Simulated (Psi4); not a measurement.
Pair of molecules, SMILES N with SMILES N (the first has 4 atoms); geometry from B3LYP-D3(BJ)/def2-TZVP, rigid monomers moved along the line of their centres of mass till H2···N5 is 2.01 Å.
(charge 0, multiplicity 1):
```xyz
8

N     -0.20289    -0.03620     0.25073
H      0.01979     0.13166     1.23083
H      0.61316    -0.45502    -0.18130
H     -0.33971     0.86602    -0.19109
N     -0.08362     0.07098     3.24214
H     -0.90617    -0.51923     3.18521
H      0.61602    -0.43055     3.77711
H     -0.33673     0.89809     3.77041
```

Calculation: SAPT0/jun-cc-pV(D+d)Z run with Psi4.

Problem. Give the four SAPT terms and the total, and say what mostly holds the pair together.

Solution. electrostatics -9.20, exchange 11.80, induction -2.74, dispersion -2.04, total -2.19 kcal/mol; the largest attraction is electrostatics.
